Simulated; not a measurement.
Rock-salt SrSe was calculated with Hartree–Fock (PAW).

Run with plane-wave cutoff 460 eV, 8×8×8 k mesh, Fermi–Dirac smearing 0.01 eV, scalar-relativistic PAW data made under PBE.

Cell (relaxed at this level):

SrSe is taken in the cubic space group Fm-3m (No. 225), the rock salt structure, Pearson symbol cF8. Cell: a = b = c = 6.473 Å, α = β = γ = 90.00°. Sr on 4a is coordinated by 6 Se at 3.236 Å (octahedral). Se on 4b is coordinated by 6 Sr at 3.236 Å (octahedral). (Neighbours: up to the widest gap in distance over summed covalent radii, below 1.35, at either atom; cation-cation and far metal-metal contacts left out.)
(The calculation used a cell of 2 atoms; values per cell refer to that cell.)

Problem. Give the computed bulk modulus B0, band gap, smallest direct gap on the k points sampled and pressure derivative B′ of the bulk modulus.

Solution. 
- bulk modulus B0: 39.3 GPa
- band gap: 9.05 eV (on the SCF k mesh)
- smallest direct gap on the k points sampled: 9.44 eV
- pressure derivative B′ of the bulk modulus: 4.2

Note: the cell is over a tenth larger than the published one: the level's own overestimate first of all, though another phase or state, or a fault of the published cell, is possible.

Spin–orbit coupling is not included.

Static lattice: no zero-point or thermal effects.

It cost about 16 core-minutes (a rough figure) of CPU time.
